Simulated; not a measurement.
Reaction: H2O2 (hydrogen peroxide, SMILES OO) + H+ → H3O2+ (SMILES O[OH2+])
Each species at its own B3LYP-D3(BJ)/def2-TZVP minimum.

Total energies in hartree. UHF or UKS for unpaired electrons; spin-orbit terms are left out. Correlated methods leave the cores frozen. No relativity.

```csv
species,HF/cc-pVTZ,CCSD(T)/cc-pVTZ,HF/cc-pVQZ,CCSD(T)/cc-pVQZ,CCSDT(Q)/cc-pVTZ
1: H2O2 (SMILES OO),-150.83573,-151.35850,-150.84801,-151.40811,-151.35976
2: H3O2+ (SMILES O[OH2+]),-151.10994,-151.62867,-151.12160,-151.67506,-151.62988
```

**Question.** Work out the proton affinity (0 K, harmonic B3LYP-D3(BJ) zero-point energies), positive where energy is released in kcal/mol: take Hartree-Fock from cc-pVQZ, extrapolate the CCSD(T) correlation energy as X^-3 (X = 3, 4), and add CCSDT(Q) - CCSD(T) in cc-pVTZ. The further terms named in the bracket sum to -0.01284 hartree. 1 hartree = 627.51 kcal/mol.

**Answer.** 
Species 1: correlation (64·(-0.56010) - 27·(-0.52277))/37 = -0.58734; step -0.00126; E1 = -150.84801 + (-0.58734) + (-0.00126) = -151.43661
H+ has no electrons: E = 0
Species 2: correlation (64·(-0.55346) - 27·(-0.51873))/37 = -0.57880; step -0.00121; E2 = -151.12160 + (-0.57880) + (-0.00121) = -151.70161
+1·E1 -1·E2 -0.01284 = 0.25216 hartree = 158.2 kcal/mol.
